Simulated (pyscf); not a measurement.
## Routes from O=B–OH (SMILES O=BO) + H₂ (SMILES [H][H])

Candidate steps break at most two bonds and form at most two. Each was searched with GFN2-xTB (tblite) first. Structures and frequencies: ωB97X-D3(BJ)/def2-SVP in PySCF. Energies: ωB97M-D3(BJ)/def2-TZVP, kcal/mol, from the separated reactants, singlet surface; ΔG‡ with ideal gas, 1 atm, RRHO with modes under 100 cm⁻¹ raised to 100, one conformer, R ln 2 for chiral ones without a mode under 150 cm⁻¹.

```json
[
 {"products": "HO–BH–OH", "type": "addition across a multiple bond or ene-type step", "ΔE‡": "34.4", "ΔE": "-29.4", "ΔG‡ 298 K": "43.9", "ΔG‡ 900 K": "61.8", "ν‡ (cm⁻¹)": "1607i"},
 {"products": "O=B–OH + H₂", "type": "concerted two-bond exchange (H–O, H–H broken, H–O, H–H formed)", "ΔE‡": "48.4", "ΔE": "0.0", "ΔG‡ 298 K": "57.1", "ΔG‡ 900 K": "77.4", "ν‡ (cm⁻¹)": "1977i"},
 {"products": "HB=O + H₂O", "type": "four-centre exchange", "ΔE‡": "51.3", "ΔE": "+15.7", "ΔG‡ 298 K": "60.3", "ΔG‡ 900 K": "77.7", "ν‡ (cm⁻¹)": "1658i"},
 {"products": "O=B–OH + H₂", "type": "four-centre exchange (H–O, H–H broken, H–O, H–H formed)", "ΔE‡": "64.8", "ΔE": "0.0", "ΔG‡ 298 K": "72.3", "ΔG‡ 900 K": "89.0", "ν‡ (cm⁻¹)": "2576i"}
]
```

Row 3: On the product side the descent ends in a complex, 4.7 kcal/mol under the separated species and 40.9 kcal/mol under the saddle at ωB97X-D3(BJ)/def2-TZVP. 

Candidates for which no direct saddle was found, with how the search ended (this doesn't prove that none exists):
- H₂O + B–OH: search ended without exactly one imaginary mode

Plain bond fissions and candidates not yet searched are not listed, and one of them may be faster. Each barrier is that of the saddle found; lower ones may exist.
